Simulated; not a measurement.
Consider the hydrogenolysis of a C–N bond: `NCNCN` + H₂ → `CNCN` + NH₃.

Computed with an electronic-structure code on PBE0-D4/def2-TZVP structures; ΔE is electronic, products minus reactants. CCSD(T)/CBS adds triple-zeta CCSD(T) − MP2 to the extrapolated MP2 energy (def2 sets, frozen cores). This one scheme is used for every species. Functionals use def2-TZVPP. HSE06 is defined as in plane-wave codes. Each species was taken in one conformer, which may not be the lowest.

Question: Is it downhill or uphill in electronic energy at CCSD(T)/CBS, and by how much? (Estimate.)

Answer: Computed: Downhill: ΔE = -80.3 kJ/mol.

Question: What do these levels give: PBE-D4, revPBE-D4, B97M-V, HSE06-D4, BHLYP-D4, PBE0, HSE06, CAM-B3LYP, MP2/def2-SVP, MP2/def2-TZVPP, SCS-MP2/def2-TZVPP, MP2/def2-QZVPP? (Estimate.)

Answer: Computed: PBE-D4 -75.7, revPBE-D4 -71.3, B97M-V -84.9, HSE06-D4 -79.0, BHLYP-D4 -83.1, PBE0 -81.7, HSE06 -81.6, CAM-B3LYP -82.8, MP2/def2-SVP -71.0, MP2/def2-TZVPP -78.3, SCS-MP2/def2-TZVPP -79.6, MP2/def2-QZVPP -79.0 kJ/mol.

Largest T1 diagnostic among the species: 0.009.

From BLYP to BHLYP (50 % exact exchange), in def2-TZVPP and without D4, ΔE moves by −3.2 kJ/mol. At CCSD(T), def2-SVP lies +8.5 kJ/mol from the extrapolated value and def2-TZVPP +1.1 kJ/mol. In def2-TZVPP, CCSD(T) changes the Hartree–Fock value by +11.5 kJ/mol (the triples alone add +3.4 kJ/mol) and MP2 changes it by +12.4 kJ/mol.

Wall times of runs on species here (2 to 14 atoms): revPBE-D4/def2-TZVPP single point (4 runs), 0.1 to 3.1 s each; BHLYP-D4/def2-TZVPP single point (4 runs), 0.1 to 3.7 s each; PBE0-D4/def2-TZVP relaxation (4 runs), 0.15 to 28 s each; CCSD(T)/def2-TZVPP single point (4 runs), 0.1 s to 8.4 min each. They ran on 2 to 4 threads of AMD EPYC 7R13 or Arm Neoverse V1 (where recorded). Some hosts were shared with other jobs. The program was a development build.
